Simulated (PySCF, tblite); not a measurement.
# COP−: protonation, part 3 of 3

tblite 0.8.0 and PySCF 2.14.0. Atoms count from 0. Earlier steps stand in the parts before.

### Step 25. Protonation: MP2/ma-def2-TZVP

This step combines the energies above: geometries from PBE0-D3(BJ)/ma-def2-SVP, zero-point and thermal terms from PBE0-D3(BJ)/ma-def2-SVP.

What the job is given:

```
{"job": {"kind": "pa", "geom": {"xc": "PBE0", "basis": "ma-def2-SVP", "d3": "d3bj", "grid": 1}, "hess": 1, "level": {"xc": "MP2", "basis": "ma-def2-TZVP"}}, "charge": -1, "multiplicity": 1}
O     -1.331902     0.145999    -0.012041
C     -0.135620     0.106484    -0.007455
P      1.489369     0.052817    -0.001218
```

Output (the driver's rows laid out field by field):

```text
protonation site by site, MP2/ma-def2-TZVP // PBE0-D3(BJ)/ma-def2-SVP

row 1
  formula                 CHOP
  charge                  0
  multiplicity            1
  smiles                  O=C=P
  kept                    yes
  pieces                  1
  point_group             Cs
  atom                    2
  element                 P
  electronic              1373.94
  enthalpy                1359.03
  free_energy             1334.24
  share_gas               1.0

row 2
  formula                 CHOP
  charge                  0
  multiplicity            1
  smiles                  OC#P
  kept                    yes
  pieces                  1
  point_group             Cs
  atom                    0
  element                 O
  electronic              1302.65
  enthalpy                1279.42
  free_energy             1253.31
  share_gas               6.632e-15
```

It took 6.3 s on 1 thread of Arm Neoverse V2, shared host; peak memory 0.51 GiB.

Energy given off on adding a proton (kJ/mol, gas phase, 298 K for the thermal columns):

| site | product | electronic | enthalpy | free energy |
| --- | --- | --- | --- | --- |
| P2 | O=C=P | 1373.9 | 1359.0 | 1334.2 |
| O0 | OC#P | 1302.7 | 1279.4 | 1253.3 |

### Step 26. Single point (COP−): HF/ma-def2-TZVP

Geometry: PBE0-D3(BJ)/ma-def2-SVP.

What the job is given:

```
{"job": {"kind": "sp", "xc": "HF", "basis": "ma-def2-TZVP", "grid": 2}, "charge": -1, "multiplicity": 1}
O     -1.331902     0.145999    -0.012041
C     -0.135620     0.106484    -0.007455
P      1.489369     0.052817    -0.001218
```

Output:

```text
final grid: 34344 points
cycle   1  E = -453.4659481455  dE =  2.965e-01  |g| = 5.591e-01  |ddm| = 1.550e+00
cycle   2  E = -453.5016297742  dE = -3.568e-02  |g| = 4.359e-01  |ddm| = 6.050e-01
cycle   3  E = -453.5349165178  dE = -3.329e-02  |g| = 4.747e-02  |ddm| = 2.117e-01
cycle   4  E = -453.5357227938  dE = -8.063e-04  |g| = 1.650e-02  |ddm| = 6.799e-02
cycle   5  E = -453.5358119622  dE = -8.917e-05  |g| = 6.446e-03  |ddm| = 2.252e-02
cycle   6  E = -453.5358263769  dE = -1.441e-05  |g| = 1.996e-03  |ddm| = 7.445e-03
cycle   7  E = -453.5358283482  dE = -1.971e-06  |g| = 4.813e-04  |ddm| = 3.521e-03
cycle   8  E = -453.5358286340  dE = -2.858e-07  |g| = 1.932e-04  |ddm| = 1.805e-03
cycle   9  E = -453.5358286644  dE = -3.047e-08  |g| = 3.378e-05  |ddm| = 7.909e-04
cycle  10  E = -453.5358286656  dE = -1.129e-09  |g| = 8.145e-06  |ddm| = 2.077e-04
converged SCF energy = -453.5358286656
```

Wall time 0.34 s (1 thread of Arm Neoverse V2, shared host).

### Step 27. Single point (CHOP, O=C=P): HF/ma-def2-TZVP

Geometry: PBE0-D3(BJ)/ma-def2-SVP.

What the job is given:

```
{"job": {"kind": "sp", "xc": "HF", "basis": "ma-def2-TZVP", "grid": 2}, "charge": 0, "multiplicity": 1}
O     -1.547109    -0.366917    -0.067428
C     -0.435726    -0.061815    -0.035947
P      1.218860     0.250910    -0.013605
H      0.881987     1.624686     0.207319
```

Output:

```text
final grid: 39720 points
cycle   1  E = -453.9820026714  dE =  4.428e-01  |g| = 6.230e-01  |ddm| = 1.626e+00
cycle   2  E = -454.0228698422  dE = -4.087e-02  |g| = 5.402e-01  |ddm| = 5.879e-01
cycle   3  E = -454.0762694634  dE = -5.340e-02  |g| = 5.700e-02  |ddm| = 2.590e-01
cycle   4  E = -454.0775561155  dE = -1.287e-03  |g| = 2.534e-02  |ddm| = 6.214e-02
cycle   5  E = -454.0778671003  dE = -3.110e-04  |g| = 8.242e-03  |ddm| = 3.150e-02
cycle   6  E = -454.0779278920  dE = -6.079e-05  |g| = 3.738e-03  |ddm| = 1.415e-02
cycle   7  E = -454.0779472214  dE = -1.933e-05  |g| = 1.641e-03  |ddm| = 9.641e-03
cycle   8  E = -454.0779511035  dE = -3.882e-06  |g| = 5.705e-04  |ddm| = 5.143e-03
cycle   9  E = -454.0779515469  dE = -4.434e-07  |g| = 1.364e-04  |ddm| = 2.082e-03
cycle  10  E = -454.0779515668  dE = -1.984e-08  |g| = 2.850e-05  |ddm| = 4.507e-04
cycle  11  E = -454.0779515673  dE = -5.693e-10  |g| = 6.003e-06  |ddm| = 8.634e-05
converged SCF energy = -454.0779515673
```

Run time: 0.41 s. Hardware: 1 thread of Arm Neoverse V2, shared host.

### Step 28. Single point (CHOP, OC#P): HF/ma-def2-TZVP

Geometry: PBE0-D3(BJ)/ma-def2-SVP.

What the job is given:

```
{"job": {"kind": "sp", "xc": "HF", "basis": "ma-def2-TZVP", "grid": 2}, "charge": 0, "multiplicity": 1}
O     -0.665411     0.674170     0.673614
C     -0.334804    -0.134578    -0.278036
P      0.053732    -1.049236    -1.474814
H     -0.717170     0.220299     1.527409
```

Output:

```text
final grid: 39720 points
cycle   1  E = -453.9736285094  dE =  4.946e-01  |g| = 4.770e-01  |ddm| = 1.629e+00
cycle   2  E = -454.0043262713  dE = -3.070e-02  |g| = 3.747e-01  |ddm| = 5.119e-01
cycle   3  E = -454.0379767587  dE = -3.365e-02  |g| = 6.203e-02  |ddm| = 2.697e-01
cycle   4  E = -454.0395162691  dE = -1.540e-03  |g| = 2.721e-02  |ddm| = 7.900e-02
cycle   5  E = -454.0397984822  dE = -2.822e-04  |g| = 9.198e-03  |ddm| = 4.055e-02
cycle   6  E = -454.0398618833  dE = -6.340e-05  |g| = 4.148e-03  |ddm| = 1.826e-02
cycle   7  E = -454.0398878125  dE = -2.593e-05  |g| = 1.959e-03  |ddm| = 1.203e-02
cycle   8  E = -454.0398974876  dE = -9.675e-06  |g| = 1.022e-03  |ddm| = 6.512e-03
cycle   9  E = -454.0399006556  dE = -3.168e-06  |g| = 4.321e-04  |ddm| = 4.389e-03
cycle  10  E = -454.0399011325  dE = -4.769e-07  |g| = 8.884e-05  |ddm| = 2.272e-03
cycle  11  E = -454.0399011406  dE = -8.102e-09  |g| = 1.626e-05  |ddm| = 3.096e-04
converged SCF energy = -454.0399011406
```

It took 0.41 s on 1 thread of Arm Neoverse V2, shared host.

### Step 29. Protonation: HF/ma-def2-TZVP

This step combines the energies above: geometries from PBE0-D3(BJ)/ma-def2-SVP, zero-point and thermal terms from PBE0-D3(BJ)/ma-def2-SVP.

What the job is given:

```
{"job": {"kind": "pa", "geom": {"xc": "PBE0", "basis": "ma-def2-SVP", "d3": "d3bj", "grid": 1}, "hess": 1, "level": {"xc": "HF", "basis": "ma-def2-TZVP"}}, "charge": -1, "multiplicity": 1}
O     -1.331902     0.145999    -0.012041
C     -0.135620     0.106484    -0.007455
P      1.489369     0.052817    -0.001218
```

Output (the driver's rows laid out field by field):

```text
protonation site by site, HF/ma-def2-TZVP // PBE0-D3(BJ)/ma-def2-SVP

row 1
  formula                 CHOP
  charge                  0
  multiplicity            1
  smiles                  O=C=P
  kept                    yes
  pieces                  1
  point_group             Cs
  atom                    2
  element                 P
  electronic              1423.34
  enthalpy                1408.43
  free_energy             1383.64
  share_gas               1.0

row 2
  formula                 CHOP
  charge                  0
  multiplicity            1
  smiles                  OC#P
  kept                    yes
  pieces                  1
  point_group             Cs
  atom                    0
  element                 O
  electronic              1323.44
  enthalpy                1300.21
  free_energy             1274.1
  share_gas               6.448e-20
```

It took 1.2 s on 1 thread of Arm Neoverse V2, shared host.

Energy given off on adding a proton (kJ/mol, gas phase, 298 K for the thermal columns):

| site | product | electronic | enthalpy | free energy |
| --- | --- | --- | --- | --- |
| P2 | O=C=P | 1423.3 | 1408.4 | 1383.6 |
| O0 | OC#P | 1323.4 | 1300.2 | 1274.1 |

### Step 30. Summary of results

This closing draws on all 3 parts.

| quantity | value |
| --- | --- |
| strongest single infrared mode (GFN2-xTB) | 2040 cm⁻¹, 1351 km/mol |
| zero-point energy (GFN2-xTB) | 5.4 kcal/mol |
| point group | Cinfv |
| rotational constants (main isotopes) | 5.73, 5.73 GHz |
| proton affinity (−ΔH), P2 (M06-2X/ma-def2-TZVP) | 1377.5 kJ/mol |
| proton affinity (−ΔH), O0 (M06-2X/ma-def2-TZVP) | 1288.8 kJ/mol |
| proton affinity (−ΔH), P2 (CCSD(T)/ma-def2-TZVP) | 1382.9 kJ/mol |
| proton affinity (−ΔH), O0 (CCSD(T)/ma-def2-TZVP) | 1294.2 kJ/mol |
| proton affinity (−ΔH), P2 (MP2/ma-def2-TZVP) | 1359.0 kJ/mol |
| proton affinity (−ΔH), O0 (MP2/ma-def2-TZVP) | 1279.4 kJ/mol |
| proton affinity (−ΔH), P2 (HF/ma-def2-TZVP) | 1408.4 kJ/mol |
| proton affinity (−ΔH), O0 (HF/ma-def2-TZVP) | 1300.2 kJ/mol |

In words: No mode is imaginary among the 4: a minimum at this level. The strongest single mode, at 2040 cm⁻¹, moves mainly C1. GFN2-xTB is a fitted tight-binding method: band positions and strengths are rough. Its intensities can rank the bands wrongly. Relaxing lowered the energy by 0.051 eV in 3 steps; the close pair that moved most is C1–P2, from 1.580 to 1.626 Å (PBE0/ma-def2-SVP). At M06-2X/ma-def2-TZVP the proton affinity (−ΔH) runs from 1288.8 kJ/mol (O0) to 1377.5 kJ/mol (P2). At CCSD(T)/ma-def2-TZVP the proton affinity (−ΔH) runs from 1294.2 kJ/mol (O0) to 1382.9 kJ/mol (P2). At MP2/ma-def2-TZVP the proton affinity (−ΔH) runs from 1279.4 kJ/mol (O0) to 1359.0 kJ/mol (P2). At HF/ma-def2-TZVP the proton affinity (−ΔH) runs from 1300.2 kJ/mol (O0) to 1408.4 kJ/mol (P2).
